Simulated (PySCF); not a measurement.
Gas-phase reaction: (CH3)2SiF2 + 2 SiF4 ⇌ 2 H + 2 CH2F2 + 3 SiF2

Method: PySCF energies (xtb for GFN2) plus ideal-gas RRHO corrections (1 bar). † marks an energy on the PBE0/def2-TZVP geometry and frequencies; other levels use their own. Open shells (unrestricted): H (multiplicity 2); the rest are closed-shell singlets. GFN2 has no spin-polarisation term. The harmonic model lacks anharmonicity and excited electronic states, which grow with temperature; levels with a mode under 35 cm⁻¹ are left out. Internal rotation in (CH3)2SiF2 is treated as a harmonic vibration of one conformer, which makes the entropy rough.

ΔH° and ΔS° at 298 K: GFN2-xTB 1555 kJ, 547 J/K; PBE/def2-SVP 1548 kJ, 581 J/K; r2SCAN/def2-TZVP† 1798 kJ, 587 J/K; LDA/def2-TZVP† 1769 kJ, 587 J/K.

Problem. With the heat capacities included, give log10 K (1 bar) at 500, 1200, 1400, 1600, 2000 K from GFN2-xTB, PBE/def2-SVP, r2SCAN/def2-TZVP†, LDA/def2-TZVP†.

Solution. 
```
T (K)  GFN2-xTB  PBE/def2-SVP  r2SCAN/def2-TZVP†  LDA/def2-TZVP†
-----  --------  ------------  -----------------  --------------
500      -133.9        -131.5             -157.2          -154.2
1200      -39.5         -37.6              -48.1           -46.8
1400      -29.9         -28.1              -37.0           -36.0
1600      -22.8         -21.0              -28.8           -27.8
2000      -12.8         -11.2              -17.3           -16.5
```
